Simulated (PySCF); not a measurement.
The group X on ethyl-X is varied. All species are isolated molecules in the gas phase. One relaxed conformer stands for each flexible species; it need not be the lowest. Strings in code marks are SMILES.

The four lowest singlet excitations (Tamm–Dancoff). Level of theory: B3LYP-D3(BJ)/def2-TZVP (PySCF). B3LYP has the VWN-RPA correlation part, as in Gaussian. Excitations are Tamm–Dancoff values on a coarser integration grid. The basis has no diffuse functions, so Rydberg states are missing or too high.

```csv
state,energy (eV),wavelength (nm),oscillator strength
S1,5.93,209,0.001
S2,7.51,165,0.062
S3,8.00,155,0.003
S4,8.54,145,0.002
```

Task: Identify which member gives these states.
A. `CCC(=O)O` (C–C–C–O torsion 0°, O–C–O–H torsion 0°)
B. `CCC=O` (C–C–C–O torsion 124°)
C. `CCB(O)O`
D. `CCBr`

Result: A, `CCC(=O)O` (C–C–C–O torsion 0°, O–C–O–H torsion 0°)
